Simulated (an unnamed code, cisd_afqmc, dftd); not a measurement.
Reaction: HF (SMILES F) → F (doublet) + H (doublet) (the F-H bond breaks)
Each species at its own B3LYP-D3(BJ)/def2-TZVP minimum (unnamed code).

Wanted: bond dissociation energy (enthalpy at 298 K, B3LYP-D3(BJ) rigid-rotor harmonic-oscillator terms), in kcal/mol. Open shells are spin-unrestricted; no spin-orbit coupling. Cores are frozen in correlated methods. Rows without X2C or -DK are non-relativistic. The Monte Carlo rows (phaseless AFQMC, CISD trial, step 0.005/hartree) carry one-sigma bars that omit the constraint's bias. Outlying blocks are dropped, and bars are widened where a walk drifts. Over all cases where full CI ran beside it in this data, AFQMC minus full CI had a median of +0.1 mEh and passed +0.4 mEh in a tenth of the cases. CBS(X,Y): correlation extrapolated as X^-3, Hartree-Fock from the larger set (Q,5: extrapolated as (X+1)exp(-9√X)). A bracket is a step between two methods taken in the basis named. The functionals are non-relativistic, so their misses hold any scalar relativity. '+ core + X2C': CCSD(T) terms for core correlation (cc-pwCVTZ) and scalar relativity (cc-pVTZ-DK). Full CI freezes restricted core orbitals, also for open shells; the composite that ends in it estimates full CI at the basis-set limit. For partners of very few electrons the exact lower level stands in for a higher one.

From measured enthalpies of formation at 298 K: 136.3 kcal/mol (Active Thermochemical Tables 1.112 (ions: stationary electron), as tabulated in the package chemicals). The calculations leave out spin-orbit terms.

| level | program | bond dissociation energy (kcal/mol) | error against that value |
|---|---|---|---|
| r2SCAN/def2-TZVPD | unnamed code | 132.4 | -3.9 |
| CAM-B3LYP-D4/def2-TZVPD | unnamed code + dftd4 | 134.3 | -2.0 |
| CCSD(T)/CBS(cc-pVTZ,cc-pVQZ) + core + X2C | unnamed code | 136.5 | 0.2 |
| CCSD(T)/CBS(cc-pVQZ,cc-pV5Z) | unnamed code | 136.7 | 0.4 |
| AFQMC/CISD/cc-pVTZ | cisd_afqmc | 132.1 ± 0.2 | -4.2 |
| CCSD(T)/CBS(cc-pVQZ,cc-pV5Z) + [AFQMC/CISD - CCSD(T)]/cc-pVTZ + core + X2C | unnamed code + cisd_afqmc | 136.9 ± 0.2 | 0.6 |
| CCSD(T)/CBS(cc-pVQZ,cc-pV5Z) + [CCSDTQ - CCSD(T)]/cc-pVTZ + core + X2C | unnamed code | 136.8 | 0.5 |
| CCSD(T)/CBS(cc-pVQZ,cc-pV5Z) + [CCSDT(Q) - CCSD(T)]/cc-pV5Z + [FCI - CCSDT(Q)]/cc-pVDZ + core + X2C | unnamed code | 136.7 | 0.4 |
